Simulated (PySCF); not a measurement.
An unknown gives this computed stick spectrum. Method: PySCF, TDDFT wB97X-D/def2-SVPD, vertical, gas phase, core orbitals frozen in the response. Geometries: PBE0-D3(BJ)/def2-SVP, one conformer each.

```
state  E (eV)       f     main configurations (H = HOMO, L = LUMO)
   S1    5.12  0.0048                                    H→L (97%)
   S2    5.35  0.0000                                  H→L+1 (99%)
   S3    5.59   0.027                   H-1→L (68%), H-2→L+1 (30%)
   S4    6.34  0.0011                   H-1→L+1 (52%), H-2→L (46%)
   S5    7.17   0.370                   H-2→L+1 (66%), H-1→L (29%)
   S6    7.21   0.804                   H-2→L (50%), H-1→L+1 (44%)
   S7    7.69  0.0004                 H-1→L+2 (51%), H-1→L+3 (41%)
   S8    7.76   0.031        H→L+3 (49%), H→L+2 (32%), H→L+6 (11%)
   S9    7.76  0.0037                     H-6→L (62%), H-3→L (34%)
  S10    8.06   0.029  H-2→L+2 (49%), H-1→L+4 (24%), H-2→L+3 (18%)
```

Orbital energies (eV): HOMO-3 -11.35, HOMO-2 -9.70, HOMO-1 -9.34, HOMO -9.23, LUMO 1.02, LUMO+1 1.31, LUMO+2 2.28.

Question: Which candidate is it? All have the formula C8H11N.
A. `CCCC1=CC=NC=C1`
B. `CNC1=CC=C(C)C=C1`
C. `CN(C)c1ccccc1`
D. `C#CC1CCC(=N)CC1`

Answer: A. Its S1 lies at 5.12 eV; the nearest of the others has S1 at 5.48 eV. S1 is HOMO→LUMO (97%). Löwdin shares by element: HOMO nitrogen 59%, carbon 26% or more (atoms not listed hold the other 15%); LUMO carbon 45% or more, nitrogen 21% (atoms not listed hold the other 34%). At the same level the other candidates give, for their lowest levels:
- `CN(C)c1ccccc1`: 4.73 eV (f 0.047); 5.45 eV (f 0.251); 5.71 eV (f 0.045); 6.57 eV (f 0.001); 6.59 eV (f 0.018); T1 3.94 eV; HOMO -7.24, LUMO 1.72 eV
- `CNc1ccc(C)cc1`: 4.65 eV (f 0.044); 5.48 eV (f 0.267); 5.67 eV (f 0.003); 6.27 eV (f 0.009); 6.48 eV (f 0.005); HOMO -7.21, LUMO 1.68 eV
- `C#CC1CCC(=N)CC1`: 5.48 eV (f 0.002); 6.60 eV (f 0.000); 6.84 eV (f 0.003 summed over 2 states); 7.47 eV (f 0.022); 7.53 eV (f 0.139); HOMO -9.25, LUMO 1.71 eV

Conformer computed: `[CH3:1][CH2:2][CH2:3][c:4]1[cH:5][cH:6][n:7][cH:8][cH:9]1`: C1–C2–C3–C4 180°, C2–C3–C4–C5 89°.
Triplets come from the Tamm–Dancoff approximation.

Cost: 4 timed runs behind this (TDDFT wB97X-D/def2-SVPD; inputs of 20 atoms) took 86 s to 4.5 min of wall time each, on one thread of Arm Neoverse V2 (where recorded). Some hosts were shared with other jobs.
